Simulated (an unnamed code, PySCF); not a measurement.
# What different calculations give for CS2 (SMILES S=C=S)

```json
[
 {"quantity": "dipole moment", "value": "0.00 D", "level": "B3LYP/def2-TZVPD, PySCF", "conditions": "[1]"},
 {"quantity": "dipole moment", "value": "0.00 D", "level": "CAM-B3LYP/def2-TZVPD, PySCF", "conditions": "[1]"},
 {"quantity": "dipole moment", "value": "0.00 D", "level": "PBE0/def2-TZVPD, PySCF", "conditions": "[2]"},
 {"quantity": "dipole moment", "value": "0.00 D", "level": "ωB97X/def2-TZVPD, PySCF", "conditions": "[2]"},
 {"quantity": "highest occupied level", "value": "-7.61 eV", "level": "B3LYP/def2-TZVPD, PySCF", "conditions": "[1]"},
 {"quantity": "highest occupied level", "value": "-9.00 eV", "level": "CAM-B3LYP/def2-TZVPD, PySCF", "conditions": "[1]"},
 {"quantity": "highest occupied level", "value": "-7.85 eV", "level": "PBE0/def2-TZVPD, PySCF", "conditions": "[2]"},
 {"quantity": "highest occupied level", "value": "-9.96 eV", "level": "ωB97X/def2-TZVPD, PySCF", "conditions": "[2]"},
 {"quantity": "mean static polarisability", "value": "55.9 bohr³", "level": "B3LYP/def2-TZVPD, PySCF", "conditions": "[1]"},
 {"quantity": "mean static polarisability", "value": "55.9 bohr³", "level": "CAM-B3LYP/def2-TZVPD, PySCF", "conditions": "[1]"},
 {"quantity": "mean static polarisability", "value": "55.0 bohr³", "level": "PBE0/def2-TZVPD, PySCF", "conditions": "[2]"},
 {"quantity": "mean static polarisability", "value": "55.6 bohr³", "level": "ωB97X/def2-TZVPD, PySCF", "conditions": "[2]"},
 {"quantity": "orbital gap", "value": "5.37 eV", "level": "B3LYP/def2-TZVPD, PySCF", "conditions": "[1]"},
 {"quantity": "orbital gap", "value": "7.97 eV", "level": "CAM-B3LYP/def2-TZVPD, PySCF", "conditions": "[1]"},
 {"quantity": "orbital gap", "value": "5.81 eV", "level": "PBE0/def2-TZVPD, PySCF", "conditions": "[2]"},
 {"quantity": "orbital gap", "value": "9.92 eV", "level": "ωB97X/def2-TZVPD, PySCF", "conditions": "[2]"},
 {"quantity": "atomisation energy", "value": "280.8 kcal/mol", "level": "CCSD(T)/CBS(cc-pV(Q+d)Z,cc-pV(5+d)Z) + [CCSDT(Q) - CCSD(T)]/cc-pV(T+d)Z + core + X2C, the unnamed code", "conditions": "[3]"}
]
```

[1] gas phase, geometry B3LYP-D3(BJ)/def2-TZVP. [2] gas phase, geometry PBE0-D3(BJ)/def2-TZVP. [3] electronic, to ground-state atoms. No spin-orbit coupling.

Each value carries the errors of the level beside it; levels differ from row to row.

The unnamed code is an electronic-structure program.
